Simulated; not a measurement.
Black phosphorus, treated with r²SCAN+rVV10 (PAW).

Run with plane-wave cutoff 600 eV, 12×12×8 k mesh (along the axes of the cell as run), Fermi–Dirac smearing 0.01 eV, scalar-relativistic PAW data made under PBE.

Starting structure:

```xyz
4
Lattice="1.6550 -5.2400 0.0000 1.6550 5.2400 0.0000 0.0000 0.0000 4.3800" Properties=species:S:1:pos:R:3 pbc="T T T"
P      1.6550     4.1742     4.0270
P      1.6550     1.0658     1.8370
P      1.6550    -1.0658     2.5430
P      1.6550    -4.1742     0.3530
```

Q: Into what structure does the relaxation of cell and atoms lead at this level, with the symmetry of the start kept?

A: The volume rises by 3.8 %; final space group Cmce.
```xyz
4
Lattice="1.6510 -5.3460 0.0000 1.6510 5.3460 0.0000 0.0000 0.0000 4.4680" Properties=species:S:1:pos:R:3 pbc="T T T"
P      1.6510     4.2869     4.0876
P      1.6510     1.0591     1.8536
P      1.6510    -1.0591     2.6144
P      1.6510    -4.2869     0.3804
```

Note: the gap at this level is nearly closed, about 0.02 eV on this k mesh.
